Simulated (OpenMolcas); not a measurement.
**CH4AlN (SMILES C#[N+][AlH3-]), step by step**

We compute a single-point energy (HF/6-31G**), then the vertical excitations (CIS(16,62)/6-31G**) of CH4AlN. 

Program for the calculation: OpenMolcas 26.06.

## Step 1: The molecule

CH4AlN has 7 atoms, charge 0, and is taken as a singlet. SMILES: `C#[N+][AlH3-]`. Geometry: a GFN2-xTB relaxation, a rough one for these elements and not checked as a minimum.

Bond lengths: C1–N2 1.139 Å, N2–Al3 2.000 Å, C1–H4 1.060 Å, Al3–H5 1.564 Å, Al3–H6 1.565 Å, Al3–H7 1.566 Å. Angles: C1–N2–Al3 178.2°, N2–C1–H4 179.8°, N2–Al3–H5 97.0°, N2–Al3–H6 96.3°, N2–Al3–H7 96.1°, H5–Al3–H6 118.7°, H5–Al3–H7 118.8°, H6–Al3–H7 118.7°.

## Step 2: A single-point energy at HF/6-31G(d,p) (Cartesian functions) (run 1)

File step1.input:

```
&GATEWAY
 COORD
 7
 angstrom
 C       -0.725960      -1.719500       0.228770
 N       -0.304390      -0.672260       0.076330
 Al       0.484780       1.150880      -0.155310
 H       -1.120610      -2.692910       0.372220
 H       -0.078600       1.420840      -1.589300
 H       -0.233890       1.806040       1.070950
 H        1.978670       0.706910      -0.003660
 BASIS=6-31G**
 GROUP=NoSym

&SEWARD

&SCF
 PRORBITALS=1
```

On the command line:

```bash
export MOLCAS_MEM=1860
pymolcas step1.input > step1.log
```

The log of the run:

```text
--- Start Module: gateway ---
[...]
--- Stop Module: gateway /rc=_RC_ALL_IS_WELL_ ---
--- Start Module: seward ---
[...]
      Basis functions           69
--- Stop Module: seward /rc=_RC_ALL_IS_WELL_ ---
[...]
--- Start Module: scf ---
[...]
       Convergence after  11 Iterations
[...]
::    Total SCF energy                               -336.5149676277
[...]
      Total spin, S                                     0.0000000000
[...]
      Total electronic charge=   30.000000
      Total            charge=   -0.000000
[...]
      Dipole Moment (debye):
      Origin of the operator (angstrom)=    0.0115    0.0396   -0.0092
                   X= -2.6594E+00               Y= -6.3588E+00               Z=  8.6149E-01           Total=  6.9461E+00
      Quadrupole Moment (debye*angstrom):
[...]
--- Stop Module: scf /rc=_RC_ALL_IS_WELL_ ---
[...]
```

Wall time 3.3 s (1 thread of Arm Neoverse V1, shared host); peak memory 0.41 GiB.

## Step 3: The vertical excitations at CIS(16,62)/6-31G(d,p) (Cartesian functions) (run 2)

File step2.input:

```
* CH4AlN CI singles

&GATEWAY
  Coord
  7
  angstrom
  C       -0.725960      -1.719500       0.228770
  N       -0.304390      -0.672260       0.076330
  Al       0.484780       1.150880      -0.155310
  H       -1.120610      -2.692910       0.372220
  H       -0.078600       1.420840      -1.589300
  H       -0.233890       1.806040       1.070950
  H        1.978670       0.706910      -0.003660
  Basis=6-31G**
  Group=NoSym

&SEWARD

&RASSCF
  FileOrb=$CurrDir/step1.ScfOrb
  Spin=1
  Nactel=16 1 1
  Inactive=7
  Ras1=8
  Ras2=0
  Ras3=54
  CIRoot=3 3 1
  OrbListing=Few
  CIOnly
```

On the command line:

```bash
export MOLCAS_MEM=1860
pymolcas step2.input > step2.log
```

The log of the run:

```text
--- Start Module: gateway ---

                                              &GATEWAY

                       available to each process: 1.9 GB of memory, 1 thread

++    Symmetry information:
      ---------------------

                    Character Table for C1

                             E
                    a        1  x, y, xy, Rz, z, xz, Ry, yz, Rx, I
--

++    Basis set information:
      ----------------------

      Basis set label: C.6-31G**.........

      Electronic valence basis set:
      ------------------
      Associated Effective Charge   6.000000 au
      Associated Actual Charge      6.000000 au
      Nuclear Model: Point charge

      Shell  nPrim  nBasis  Cartesian Spherical Contaminant
         s      10       3        X
         p       4       2        X
         d       1       1        X

      Basis set label: N.6-31G**.........

      Electronic valence basis set:
      ------------------
      Associated Effective Charge   7.000000 au
      Associated Actual Charge      7.000000 au
      Nuclear Model: Point charge

      Shell  nPrim  nBasis  Cartesian Spherical Contaminant
         s      10       3        X
         p       4       2        X
         d       1       1        X

      Basis set label: AL.6-31G**.........

      Electronic valence basis set:
      ------------------
      Associated Effective Charge  13.000000 au
      Associated Actual Charge     13.000000 au
      Nuclear Model: Point charge

      Shell  nPrim  nBasis  Cartesian Spherical Contaminant
         s      16       4        X
         p      10       3        X
         d       1       1        X

      Basis set label: H.6-31G**.........

      Electronic valence basis set:
      ------------------
      Associated Effective Charge   1.000000 au
      Associated Actual Charge      1.000000 au
      Nuclear Model: Point charge

[... 118 lines left out ...]
      Nuclear repulsion energy =   83.92920785
[... 31 lines left out ...]
++    CI expansion specifications:
      ----------------------------

      Number of CSFs                           433
      Number of spin combinations              433
      Number of determinants                   865
      Number of root(s) required                 3
      Root chosen for geometry opt.              3
      CI roots used                              1     2     3
      weights                                0.333 0.333 0.333
      highest root included in the CI            3
      max. size of the explicit Hamiltonian    200
--

++    Optimization specifications:
      ----------------------------

      RASSCF algorithm: Conventional
      Maximum number of macro iterations       200
      Maximum number of SX iterations          100
      Threshold for RASSCF energy            1.000E-08
      Threshold for max MO rotation          1.000E-01
      Threshold for max BLB element          1.000E-04
      Level shift parameter                  5.000E-01
      Make Quasi-Newton update
--

      The MO-coefficients are taken from the file:
      step1.ScfOrb
      Title: SCF orbitals

      Total molecular charge    0.00

      ************************************************************************************************************************
      *                                            Wave function control section                                             *
      ************************************************************************************************************************

                                         CASCI only, no orbital optimization will be done.
                                         -------------------------------------------------

          iter iter root      energy       change     param      element    value   shift minimum  type update hh:mm:ss
  SKICKJ : Too many orbs : > MXPTSOB
  N, MXPTSOB                    54                   35
 ###############################################################################
 ###    Location: lucia_util/skickj                                          ###
 ###    Redim MXPTSOB                                                        ###
 ###############################################################################

--- Stop Module: rasscf /rc=-6 ---

.########################.
.# Non-zero return code #.
.########################.

    Timing: Wall=2.27 User=1.76 System=0.50
```

Run time: 2.5 s. Hardware: 1 thread of Arm Neoverse V1, shared host; peak memory 0.41 GiB.

The job broke off with an error.

## Step 4: What came out

```
                        quantity                value
 run 1, HF/6-31G**: total energy        -336.51497 Eh
run 1, HF/6-31G**: dipole moment               6.95 D
  run 1, HF/6-31G**: HOMO energy            -10.46 eV
  run 1, HF/6-31G**: LUMO energy              3.24 eV
run 1, HF/6-31G**: HOMO–LUMO gap             13.70 eV
       run 2, CIS(16,62)/6-31G**  no result (crashed)
```

Mulliken charges (run 1, HF/6-31G**) run from -0.35 on N2 to +0.55 on Al3; they depend strongly on the basis. 1 of the 2 runs did not end normally.
